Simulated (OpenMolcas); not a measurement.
# A workflow on SiNH4F (SMILES N[SiH2]F)

Wanted: a single-point energy (HF/ANO-RCC-MB), then a single-point energy (CASSCF(2,2)/ANO-RCC-VDZP), then an energy scan (CASPT2(2,2)/ANO-RCC-VDZP), then the energy along one coordinate (SC-NEVPT2(2,2)/ANO-RCC-VDZP), then an energy scan (MC-PDFT[tPBE](2,2)/ANO-RCC-VDZP) of SiNH4F. 

Program for the calculation: OpenMolcas 26.06.

### 1 Starting point

SiNH4F: 7 atoms, total charge 0, spin state singlet. As SMILES, `N[SiH2]F`. The coordinates come from a PBE0-D4/def2-TZVP relaxation. This is one conformer, not always the lowest.

Bond lengths: N1–Si2 1.696 Å, Si2–F3 1.605 Å, N1–H4 1.006 Å, N1–H5 1.006 Å, Si2–H6 1.479 Å, Si2–H7 1.479 Å. Angles: N1–Si2–F3 114.6°, N1–Si2–H6 108.3°, N1–Si2–H7 108.3°, F3–Si2–H6 105.8°, F3–Si2–H7 105.8°, Si2–N1–H4 122.0°, Si2–N1–H5 122.0°, H6–Si2–H7 114.0°, H4–N1–H5 111.8°.

### 2 A single-point energy at HF/ANO-RCC-MB (DKH2) (run 1)

Input file struct.xyz:

```xyz
7

N     -0.761500     0.339000    -0.625200
Si     0.531100    -0.115700     0.373400
F      0.515100    -1.653900     0.829800
H     -0.786600     0.105100    -1.603600
H     -1.682200     0.513500    -0.258400
H      0.455900     0.676200     1.620700
H      1.789400     0.068000    -0.382300
```

Input file step1.inp:

```
* FH4NSi Hartree-Fock

&GATEWAY
  COORD=struct.xyz
  BASIS=ANO-RCC-MB
  GROUP=NoSym

&SEWARD

&SCF
  PRORBITALS=0

&LOCALISATION
  OCCUPIED
  FREEZE
  PIPEK-MEZEY

&LOCALISATION
  FILEORB=$Project.LocOrb
  VIRTUAL
  PIPEK-MEZEY
```

Command:

```bash
export MOLCAS_MEM=1860
pymolcas step1.inp > step1.log
```

The log of the run, cut to the lines that bear on the results:

```text
--- Start Module: gateway ---
[...]
--- Stop Module: gateway /rc=_RC_ALL_IS_WELL_ ---
[...]
      Basis functions           23
[...]
       Convergence after   9 Iterations
[...]
::    Total SCF energy                               -445.7295408792
[...]
      Total spin, S                                     0.0000000000
[...]
      Total electronic charge=   34.000000
      Total            charge=   -0.000000
[...]
      Dipole Moment (debye):
      Origin of the operator (angstrom)=    0.2116   -0.4390    0.2589
                   X= -1.0117E+00               Y=  1.4922E+00               Z= -1.1267E+00           Total=  2.1260E+00
      Quadrupole Moment (debye*angstrom):
[...]
--- Start Module: localisation ---
[...]
--- Stop Module: localisation /rc=_RC_ALL_IS_WELL_ ---
--- Start Module: localisation ---
[...]
--- Stop Module: localisation /rc=_RC_ALL_IS_WELL_ ---
[...]
```

Wall time 4.2 s (1 thread of Intel Xeon Platinum 8259CL at 2.50GHz (Skylake/Cascade Lake), shared host); peak memory 0.38 GiB.

### 3 The energy at CASSCF(2,2)/ANO-RCC-VDZP (DKH2) (run 2)

struct.xyz is that of step 2.

Input file step2.input:

```
>>> EXPORT MOLCAS_PRINT=2

&gateway
 coord=struct.xyz
 basis=ANO-RCC-MB
 group=NoSym

&seward

&rasscf
 fileorb=$CurrDir/step1.LocOrb
 alter=1
 1 14 17
 spin=1
 nactel=2 0 0
 inactive=16
 ras2=2
 orblisting=Nothing
>>> COPY $Project.RunFile RUNFIL1
>>> COPY $Project.RasOrb INPORB

&gateway
 coord=struct.xyz
 basis=ANO-RCC-VDZP
 group=NoSym

&seward
>>> COPY $Project.RunFile RUNFIL2

&expbas

&rasscf
 fileorb=$Project.ExpOrb
 spin=1
 nactel=2 0 0
 inactive=16
 ras2=2
 orblisting=Nothing
```

Command:

```bash
export MOLCAS_MEM=1860
pymolcas step2.input > step2.log
```

The log of the run, cut to the lines that bear on the results:

```text
--- Start Module: gateway ---
[...]
      Basis functions           23
[...]
      Number of active orbitals                  2
[...]
      Spin quantum number                      0.0
[...]
      Active orbitals                            2
[...]
      Number of CSFs                             3
[...]
      Number of root(s) required                 1
[...]
      Convergence after 12 iterations
[...]
      printout of CI-coefficients larger than  0.05 for root  1
      energy=    -445.739806
      conf/sym  11     Coeff  Weight
             1  20   0.99646 0.99293
             3  02  -0.08408 0.00707
      Natural orbitals and occupation numbers for root  1
      sym 1:   1.985861   0.014139
      ************************************************************************************************************************
      *                                                    Final results                                                     *
[...]
::    RASSCF root number  1 Total energy:   -445.73980582
[...]
      Basis functions           66
[...]
      Convergence after 20 iterations
[...]
::    RASSCF root number  1 Total energy:   -446.04712513
[...]
      Total electronic charge=   34.000000
      Total            charge=   -0.000000
[...]
```

Wall time 17 s (1 thread of Intel Xeon Platinum 8259CL at 2.50GHz (Skylake/Cascade Lake), shared host); peak memory 0.42 GiB.

### 4 An energy scan at CASPT2(2,2)/ANO-RCC-VDZP (DKH2, ipea shift 0.25 Eh, pt2 variant SS) (run 3)

Input file step3.inp:

```
>>> COPY $CurrDir/step2.RasOrb $Project.RasOrb
>>> ForEach K in (1, 2, 3, 4, 5, 6, 7, 8, 9)

&GATEWAY
 Coord=$CurrDir/point$K.xyz
 Basis=ANO-RCC-VDZP
 Group=NoSym

&SEWARD

&RASSCF
 FileOrb=$Project.RasOrb
 Spin=1
 Nactel=2 0 0
 Inactive=16
 Ras2=2
 OrbListing=Nothing

&CASPT2
 Imaginary=0.2
 Frozen=7
>>> EndDo
```

Command:

```bash
export MOLCAS_MEM=1860
pymolcas step3.inp > step3.log
```

The log of the run:

```text
--- Start Module: gateway ---

                                              &GATEWAY

                       available to each process: 1.9 GB of memory, 1 thread

++    Symmetry information:
      ---------------------

                    Character Table for C1

                             E
                    a        1  x, y, xy, Rz, z, xz, Ry, yz, Rx, I
--

++    Basis set information:
      ----------------------

      Basis set label: N.ANO-RCC...3S2P1D.

      Electronic valence basis set:
      ------------------
      Associated Effective Charge   7.000000 au
      Associated Actual Charge      7.000000 au
      Nuclear Model: Point charge

      Shell  nPrim  nBasis  Cartesian Spherical Contaminant
         s      14       3        X
         p       9       2        X
         d       4       1                 X

      Basis set label: SI.ANO-RCC...4S3P1D.

      Electronic valence basis set:
      ------------------
      Associated Effective Charge  14.000000 au
      Associated Actual Charge     14.000000 au
      Nuclear Model: Point charge

      Shell  nPrim  nBasis  Cartesian Spherical Contaminant
         s      17       4        X
         p      12       3        X
         d       5       1                 X

      Basis set label: F.ANO-RCC...3S2P1D.

      Electronic valence basis set:
      ------------------
      Associated Effective Charge   9.000000 au
      Associated Actual Charge      9.000000 au
      Nuclear Model: Point charge

      Shell  nPrim  nBasis  Cartesian Spherical Contaminant
         s      14       3        X
         p       9       2        X
         d       4       1                 X

      Basis set label: H.ANO-RCC...2S1P.

      Electronic valence basis set:
      ------------------
      Associated Effective Charge   1.000000 au
      Associated Actual Charge      1.000000 au
      Nuclear Model: Point charge

      Shell  nPrim  nBasis  Cartesian Spherical Contaminant
         s       8       2        X
         p       4       1        X
--

++    Molecular structure info:
      -------------------------

                    ************************************************
                    **** Cartesian Coordinates / bohr, angstrom ****
                    ************************************************

     Center  Label                x              y              z                     x              y              z
        1      N1              -1.442052       0.349749      -1.095153             -0.763101       0.185079      -0.579530
        2      SI2              1.000608      -0.509510       0.791928              0.529499      -0.269621       0.419070
        3      F3               0.973398      -3.125418       1.568095              0.515100      -1.653900       0.829800
        4      H4              -1.489484      -0.092258      -2.944061             -0.788201      -0.048821      -1.557930
        5      H5              -3.181923       0.679506      -0.402001             -1.683801       0.359579      -0.212730
        6      H6               0.858501       0.986964       3.148983              0.454299       0.522279       1.666370
        7      H7               3.378450      -0.162367      -0.636139              1.787799      -0.085921      -0.336630

                    ***************************************
                    *    InterNuclear Distances / bohr    *
                    ***************************************

               1 N1            2 SI2           3 F3            4 H4            5 H5            6 H6
    1 N1       0.000000
    2 SI2      3.204058        0.000000
    3 F3       5.000407        2.728764        0.000000
    4 H4       1.901600        4.509132        5.968701        0.000000
    5 H5       1.901670        4.509189        5.968703        3.149926        0.000000
    6 H6       4.869423        2.795593        4.407278        6.618379        5.387861        0.000000
    7 H7       4.869312        2.795356        4.407107        5.387783        6.618313        4.690230

               7 H7
    7 H7       0.000000

                    *******************************************
                    *    InterNuclear Distances / angstrom    *
                    *******************************************

               1 N1            2 SI2           3 F3            4 H4            5 H5            6 H6
    1 N1       0.000000
    2 SI2      1.695514        0.000000
    3 F3       2.646101        1.444000        0.000000
    4 H4       1.006283        2.386130        3.158501        0.000000
    5 H5       1.006321        2.386160        3.158502        1.666869        0.000000
    6 H6       2.576787        1.479364        2.332231        3.502295        2.851133        0.000000
    7 H7       2.576729        1.479239        2.332141        2.851092        3.502260        2.481963

               7 H7
    7 H7       0.000000

                    **************************************
                    *    Valence Bond Angles / degree    *
                    **************************************
                          Atom centers                 Phi
                      4 H4       1 N1       5 H5       111.83
                      3 F3       2 SI2      6 H6       105.83
                      3 F3       2 SI2      7 H7       105.83
                      6 H6       2 SI2      7 H7       114.05
--

            Nuclear Potential Energy            124.12695846 au

--- Stop Module: gateway /rc=_RC_ALL_IS_WELL_ ---

--- Start Module: seward ---

                                              &SEWARD

[... 134 lines left out ...]
      Convergence after 18 iterations
[... 12 lines left out ...]
      conf/sym  11     Coeff  Weight
[... 14 lines left out ...]
      RASSCF energy for state  1                   -446.01821306
[... 42 lines left out ...]
      Dipole Moment (debye):
[... 110 lines left out ...]
      Imaginary shift                            0.20
[... 51 lines left out ...]
      Total energy:            -446.4723497231
[... 288 lines left out ...]
                                         RASSCF iterations: Energy and convergence statistics
[... 21 lines left out ...]
      energy=    -446.047141
[... 11 lines left out ...]
++    Final optimization conditions:
[... 17 lines left out ...]
      Von Neumann Entropy (Root   1) =  0.05702
[... 97 lines left out ...]
 ###    WARNING: User changed nr of frozen orbitals.                         ###
[... 89 lines left out ...]
      Reference energy:        -446.0471411329
[... 224 lines left out ...]
      Nuclear repulsion energy =  113.95625504
[... 89 lines left out ...]
      printout of CI-coefficients larger than  0.05 for root  1
[... 9 lines left out ...]
      *                                                    Final results                                                     *
[... 19 lines left out ...]
::    RASSCF root number  1 Total energy:   -446.04027807
[... 85 lines left out ...]
      Spin density orbitals for root   1 are written to the SPDORB.1 file
[... 99 lines left out ...]
  FINAL CASPT2 RESULT:
[... 30 lines left out ...]
::    CASPT2 Root  1     Total energy:   -446.49726917
[... 285 lines left out ...]
      Note: transformation to natural orbitals
[... 8 lines left out ...]
      Natural orbitals and occupation numbers for root  1
[... 20 lines left out ...]
      Final state energy(ies):
[... 87 lines left out ...]
      Natural orbitals for root   1 are written to the RASORB.1 file
[... 72 lines left out ...]
 Compute H0 matrices for state    1
[... 35 lines left out ...]
      Reference weight:           0.87802
[... 302 lines left out ...]
      Convergence after 17 iterations
[... 12 lines left out ...]
      conf/sym  11     Coeff  Weight
[... 14 lines left out ...]
      RASSCF energy for state  1                   -445.95615003
[... 42 lines left out ...]
      Dipole Moment (debye):
[... 107 lines left out ...]
      Imaginary shift                            0.20
[... 51 lines left out ...]
      Total energy:            -446.4123202519
[... 292 lines left out ...]
                                         RASSCF iterations: Energy and convergence statistics
[... 21 lines left out ...]
      energy=    -445.904440
[... 11 lines left out ...]
++    Final optimization conditions:
[... 17 lines left out ...]
      Von Neumann Entropy (Root   1) =  0.33212
[... 94 lines left out ...]
 ###    WARNING: User changed nr of frozen orbitals.                         ###
[... 88 lines left out ...]
      Reference energy:        -445.9044399723
[... 227 lines left out ...]
      Nuclear repulsion energy =   91.49103808
[... 89 lines left out ...]
      printout of CI-coefficients larger than  0.05 for root  1
[... 9 lines left out ...]
      *                                                    Final results                                                     *
[... 19 lines left out ...]
::    RASSCF root number  1 Total energy:   -445.86610365
[... 83 lines left out ...]
      Spin density orbitals for root   1 are written to the SPDORB.1 file
[... 97 lines left out ...]
  FINAL CASPT2 RESULT:
[... 30 lines left out ...]
::    CASPT2 Root  1     Total energy:   -446.30303886
[... 285 lines left out ...]
      Note: transformation to natural orbitals
[... 8 lines left out ...]
      Natural orbitals and occupation numbers for root  1
[... 20 lines left out ...]
      Final state energy(ies):
[... 86 lines left out ...]
      Natural orbitals for root   1 are written to the RASORB.1 file
[... 72 lines left out ...]
 Compute H0 matrices for state    1
[... 32 lines left out ...]
      Reference weight:           0.88303
[... 300 lines left out ...]
      Convergence after 10 iterations
[... 12 lines left out ...]
      conf/sym  11     Coeff  Weight
[... 14 lines left out ...]
      RASSCF energy for state  1                   -445.84580014
[... 42 lines left out ...]
      Dipole Moment (debye):
[... 26 lines left out ...]
      Total       -0.7507   0.5565  -0.0028   0.2307   0.2307  -0.1323  -0.1323
--

      Natural Bond Order analysis for root number:  1

++    Natural Bond Order analysis
      ---------------------------
      Based on LoProp computed density
      -------------------------------------------------------------------------------------
      Atom A       Atom B       Bond Order
      -------------------------------------------------------------------------------------
      NBO located      0.999 non-bonded electrons on atom N1
      NBO located      0.909 non-bonded electrons on atom N1
      NBO located      0.997 non-bonded electrons on atom SI2
      NBO located      1.000 non-bonded electrons on atom SI2
      NBO located      1.000 non-bonded electrons on atom SI2
      NBO located      0.999 non-bonded electrons on atom SI2
      NBO located      0.999 non-bonded electrons on atom SI2
      NBO located      1.000 non-bonded electrons on atom F3
      NBO located      1.000 non-bonded electrons on atom F3
      NBO located      1.000 non-bonded electrons on atom F3
      The remaining    9.023 electrons are to be considered as diffuse
--

--

      Average orbitals are written to the RASORB file
      Natural orbitals for root   1 are written to the RASORB.1 file
      Spin density orbitals for root   1 are written to the SPDORB.1 file

--- Stop Module: rasscf /rc=_RC_ALL_IS_WELL_ ---
--- Module rasscf spent 2 seconds ---

--- Start Module: caspt2 ---

                                              &CASPT2

                       available to each process: 1.9 GB of memory, 1 thread

 ###############################################################################
 ###    WARNING: User changed nr of frozen orbitals.                         ###
 ###############################################################################

++    Wave function specifications:
      -----------------------------

      Number of closed shell electrons          18
      Number of electrons in active shells       2
      Max number of holes in RAS1 space          0
      Max number of electrons in RAS3 space      0
      Number of inactive orbitals                9
      Number of active orbitals                  2
      Number of secondary orbitals              48
      Spin quantum number                      0.0
      State symmetry                             1
      Number of CSFs                             3
      Number of CASSCF root(s) available         1
      CASPT2 state passed to geometry opt.       1
      A file JOBMIX will be created
      This is a CASSCF or RASSCF reference function
--

++    Orbital specifications:
      -----------------------

      Symmetry species                           1
                                                 a
      Frozen orbitals                            7
      Inactive orbitals                          9
      Active orbitals                            2
      Secondary orbitals                        48
      Deleted orbitals                           0
      Number of basis functions                 66
--

++    CASPT2 specifications:
      ----------------------

      Type of calculation                        SS-CASPT2
      Fock operator                              state-specific
      IPEA shift                                 0.25
      Real shift                                 0.00
      Imaginary shift                            0.20
      The input orbitals will be transformed to quasi-canonical
--

--------------------------------------------------------------------------------
 Estimated memory requirements:
  POLY3 :                   250070
  RHS:                      309882
  SIGMA :                   355840
  PRPCTL:                        0
 Available workspace:    232488078

++ CASPT2 computation for group   1

********************************************************************************
 Multi-State initialization phase begins for group   1
--------------------------------------------------------------------------------
********************************************************************************
 Compute H0 matrices for state    1
--------------------------------------------------------------------------------
--------------------------------------------------------------------------------
 H0 matrices have been computed.

********************************************************************************
  CASPT2 EQUATION SOLUTION
--------------------------------------------------------------------------------

  Total nr of CASPT2 parameters:
   Before reduction:      151515
   After  reduction:      145839

 Variance of |WF0>:       1.6105407859

 The contributions to the second order correlation energy in atomic units.
-----------------------------------------------------------------------------------------------------------------------------
  IT.      VJTU        VJTI        ATVX        AIVX        VJAI        BVAT        BJAT        BJAI        TOTAL       RNORM
-----------------------------------------------------------------------------------------------------------------------------
   1     0.000000   -0.000018    0.000000   -0.011619   -0.021069   -0.000024   -0.054734   -0.326446   -0.413909    0.001311
   2     0.000000   -0.000018    0.000000   -0.011658   -0.021077   -0.000024   -0.054793   -0.326455   -0.414025    0.000139
   3     0.000000   -0.000018    0.000000   -0.011659   -0.021077   -0.000024   -0.054794   -0.326454   -0.414027    0.000019
   4     0.000000   -0.000018    0.000000   -0.011659   -0.021077   -0.000024   -0.054793   -0.326454   -0.414026    0.000002
-----------------------------------------------------------------------------------------------------------------------------

  FINAL CASPT2 RESULT:

      Reference energy:        -445.8458001401
      E2 (Non-variational):      -0.4140256778
      Shift correction:          -0.0019901780
      E2 (Variational):          -0.4160158558
      Total energy:            -446.2618159958
      Residual norm:              0.0000002826
      Reference weight:           0.88505

      Contributions to the CASPT2 correlation energy
      Active & Virtual Only:         -0.0000240039
      One Inactive Excited:          -0.0664523366
      Two Inactive Excited:          -0.3475493373

++ Denominators, etc.
--------------------------------------------------------------------------------------------------------------
 Report on small energy denominators, large coefficients, and large energy contributions.
CASE  SYMM ACTIVE-MIX  NON-ACTIVE INDICES          DENOMINATOR     RHS VALUE       COEFFICIENT     CONTRIBUTION
VJTU     1  Mu1.0001  In1.014                       0.28008357      0.00000025      0.00034719      0.00000000
VJTU     1  Mu1.0001  In1.015                       0.21441660     -0.00000000     -0.00000014      0.00000000
VJTU     1  Mu1.0001  In1.016                       0.17621074     -0.00000065     -0.00038342      0.00000000
[... 17 lines of this table left out ...]
BJAIM    1  Se1.038 In1.013 Se1.038 In1.016         2.87185340     -0.09292793      0.03221103     -0.00299330
--

   (Skipping property calculation,
    use PROP keyword to activate)
--

  Total CASPT2 energies:
::    CASPT2 Root  1     Total energy:   -446.26181600

  A NEW JOBIPH FILE NAMED 'JOBMIX' IS PREPARED.
********************************************************************************
--- Stop Module: caspt2 /rc=_RC_ALL_IS_WELL_ ---

>>> END FOREACH

.##################.
.# Happy landing! #.
.##################.

    Timing: Wall=119.08 User=104.42 System=14.51
```

Run time: 2 min. Hardware: 1 thread of Intel Xeon Platinum 8259CL at 2.50GHz (Skylake/Cascade Lake), shared host; peak memory 0.42 GiB.

The scan, from its lowest point:

```
F3–Si2 (Å)  energy (kJ/mol)
     1.444             80.9
     1.605              0.0
     1.765             15.5
     2.006            103.0
     2.327            238.6
     2.728            384.1
     3.209            525.5
     3.851            612.7
     4.814            633.7
```

(Part 1 of 3 ends here.)
